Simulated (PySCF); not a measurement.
**One shape, several levels: SiH4O (Si(OH)H3)**

Wanted: a comparison of 6 runs (M06-2X/STO-6G, BCCD(T)/STO-6G, CCSDT(Q)/STO-6G, CCSDTQ/STO-6G, NEVPT2(2,2)/STO-6G, QCISD(T)/STO-6G) of SiH4O (Si(OH)H3). The job is set up through a Python script.

Program for the calculation: PySCF 2.14.0.

6 further runs of the same task are left out: 6 set aside as unsound or not needed.

## 1. The structure to begin with

SiH4O has 6 atoms, charge 0, and is taken as a singlet. SMILES: `[H][Si]([H])([H])O`. The coordinates come from a GFN2-xTB relaxation.

Bond lengths: Si1–O2 1.625 Å, O2–H3 0.953 Å, Si1–H4 1.464 Å, Si1–H5 1.464 Å, Si1–H6 1.453 Å. Angles: Si1–O2–H3 122.4°, O2–Si1–H4 110.3°, O2–Si1–H5 110.3°, O2–Si1–H6 101.4°, H4–Si1–H5 108.8°, H4–Si1–H6 112.9°, H5–Si1–H6 112.9°.

## 2. A single-point energy at M06-2X/STO-6G (run 1)

Input file run.py:

```python
from pyscf import gto, dft

molecule = gto.M(
    atom=[
    ('Si', (-0.059940, -0.114970, -0.407910)),
    ('O', (-0.059540, -0.091910, 1.217130)),
    ('H', (0.327320, 0.620940, 1.717260)),
    ('H', (1.313150, -0.112770, -0.916850)),
    ('H', (-0.760380, 1.058380, -0.933190)),
    ('H', (-0.760600, -1.359670, -0.676430)),
],
    verbose=3,
    max_memory=1860,
    spin=0,
    basis='sto-6g',
)

myscf = dft.RKS(molecule, xc='m06-2x')
myscf.conv_tol = 1e-10
myscf.grids.level = 5
myscf.kernel()
if not myscf.converged:
    myscf = myscf.newton().run(myscf.mo_coeff, myscf.mo_occ)

energy = myscf.e_tot
print('E = %.10f Eh' % energy)
```

Command:

```console
$ OMP_NUM_THREADS=1 python run.py
```

Log:

```text
converged SCF energy = -365.651066458212
E = -365.6510664582 Eh
```

Wall time 4.2 s (1 thread of Arm Neoverse V1, shared host); peak memory 0.2 GiB.

## 3. The energy at BCCD(T)/STO-6G (run 2)

Input file input.py:

```python
from pyscf import gto, cc
from pyscf.cc.bccd import bccd_kernel_

molecule = gto.M(
    atom='''
Si    -0.113270    -0.217262    -0.770838
O     -0.112514    -0.173685     2.300042
H      0.618545     1.173407     3.245151
H      2.481494    -0.213104    -1.732595
H     -1.436910     2.000048    -1.763474
H     -1.437326    -2.569404    -1.278267
''',
    max_memory=1860,
    verbose=3,
    basis='sto-6g',
    spin=0,
    unit='bohr',
)

hf = molecule.RHF()
hf.conv_tol = 1e-10
hf.kernel()
if not hf.converged:
    hf = hf.newton().run(hf.mo_coeff, hf.mo_occ)

mycc = cc.CCSD(hf, frozen=6).run()
mycc = bccd_kernel_(mycc, diis=True)
e_t = mycc.ccsd_t()
e_tot = mycc.e_tot + e_t
print('E = %.10f Eh' % e_tot)
```

Command:

```console
$ OMP_NUM_THREADS=1 python input.py
```

Log:

```text
converged SCF energy = -364.772503662614
E(CCSD) = -364.8714331157544  E_corr = -0.09892945314002936
BCCD loop starts.

[... 22 lines left out ...]
CCSD converged
[... 21 lines left out ...]
CCSD converged
[... 20 lines left out ...]
CCSD converged
[... 3 lines left out ...]
E = -364.8728153314 Eh
```

It took 1.2 s on 1 thread of Arm Neoverse V1, shared host; peak memory 0.12 GiB.

Run 3 isn't shown in full; the table further down has it.

## 4. A single-point energy at CCSDTQ/STO-6G (run 4)

Input file input.py:

```python
from pyscf import gto, scf, cc

mol = gto.M(
    atom='''
Si    -0.113270    -0.217262    -0.770838
O     -0.112514    -0.173685     2.300042
H      0.618545     1.173407     3.245151
H      2.481494    -0.213104    -1.732595
H     -1.436910     2.000048    -1.763474
H     -1.437326    -2.569404    -1.278267
''',
    max_memory=1860,
    basis='sto-6g',
    unit='bohr',
    verbose=4,
)

mf = scf.RHF(mol)
mf.conv_tol = 1e-10
mf.kernel()
if not mf.converged:
    mf = mf.newton().run(mf.mo_coeff, mf.mo_occ)

mycc = cc.CCSDTQ(mf, frozen=6)
mycc.kernel()
e_tot = mycc.e_tot
print('E = %.10f Eh' % e_tot)
```

Command:

```console
$ OMP_NUM_THREADS=1 python input.py
```

Log:

```text
PySCF version 2.14.0

[... 56 lines left out ...]
converged SCF energy = -364.772503662614
[... 20 lines left out ...]
Init t2, MP2 energy = -364.844936838204  E_corr(MP2) -0.072433175590
[... 14 lines left out ...]
RCCSDTQ converged
[... 3 lines left out ...]
E = -364.8731634384 Eh
```

Wall time 12 s (1 thread of Arm Neoverse V1, shared host); peak memory 0.13 GiB.

Run 5 isn't shown in full; the table further down has it.

## 5. The energy at QCISD(T)/STO-6G (run 6)

Input file start.xyz:

```xyz
6

Si    -0.059940    -0.114970    -0.407910
O     -0.059540    -0.091910     1.217130
H      0.327320     0.620940     1.717260
H      1.313150    -0.112770    -0.916850
H     -0.760380     1.058380    -0.933190
H     -0.760600    -1.359670    -0.676430
```

Input file job.py:

```python
from pyscf import gto, cc

system = gto.M(
    atom='start.xyz',
    max_memory=1860,
    basis='sto-6g',
    verbose=3,
)

mf = system.RHF()
mf.conv_tol = 1e-10
mf.kernel()
if not mf.converged:
    mf = mf.newton().run(mf.mo_coeff, mf.mo_occ)

mycc = cc.QCISD(mf, frozen=6)
mycc.kernel()
e_t = mycc.qcisd_t()
etot = mycc.e_tot + e_t
print('E = %.10f Eh' % etot)
```

Command:

```console
$ OMP_NUM_THREADS=1 python job.py
```

Log:

```text
converged SCF energy = -364.77250366604
E(QCISD) = -364.8717916558618  E_corr = -0.09928798982150941
QCISD(T) correction = -0.00120254488406924
E = -364.8729942007 Eh
```

Wall time 1 s (1 thread of Arm Neoverse V1, shared host); peak memory 0.12 GiB.

## 6. All runs side by side

| run | level | integration grid | frozen core orbitals | energy (Eh) | dipole moment (D) of the reference | HOMO energy (eV) | LUMO energy (eV) | wall time |
| --- | --- | --- | --- | --- | --- | --- | --- | --- |
| 1 | M06-2X/STO-6G | 5 | – | -365.651066 | 1.24 | -6.13 | 9.29 | 4.2 s |
| 2 | BCCD(T)/STO-6G | – | 6 | -364.872815 | – | – | – | 1.2 s |
| 3 | CCSDT(Q)/STO-6G | – | 6 | -364.873162 | 1.36 | -9.25 | 13.55 | 1.7 s |
| 4 | CCSDTQ/STO-6G | – | 6 | -364.873163 | 1.36 | -9.25 | 13.55 | 12 s |
| 5 | NEVPT2(2,2)/STO-6G | – | – | -364.851539 | 1.36 | -9.25 | 13.55 | 1.2 s |
| 6 | QCISD(T)/STO-6G | – | 6 | -364.872994 | 1.36 | -9.25 | 13.55 | 1 s |

## 7. What came out

| quantity | value |
| --- | --- |
| run 6: total energy | -364.87299 Eh |
| run 6: dipole moment (Hartree–Fock density) | 1.36 D |
| run 6: HOMO energy (Hartree–Fock orbitals) | -9.25 eV |
| run 6: LUMO energy (Hartree–Fock orbitals) | 13.55 eV |
| run 6: HOMO–LUMO gap (Hartree–Fock orbitals) | 22.80 eV |
| run 6: correlation energy (6 core orbitals frozen) | -100.5 mEh |
| run 6: (T) correction | -1.20 mEh |
| run 6: T1 diagnostic | 0.009 |

What this shows: In runs 1, 2, 3, 4, 5, 6 the basis is minimal, so the values are rough. All runs together took 22 s, the longest 12 s.
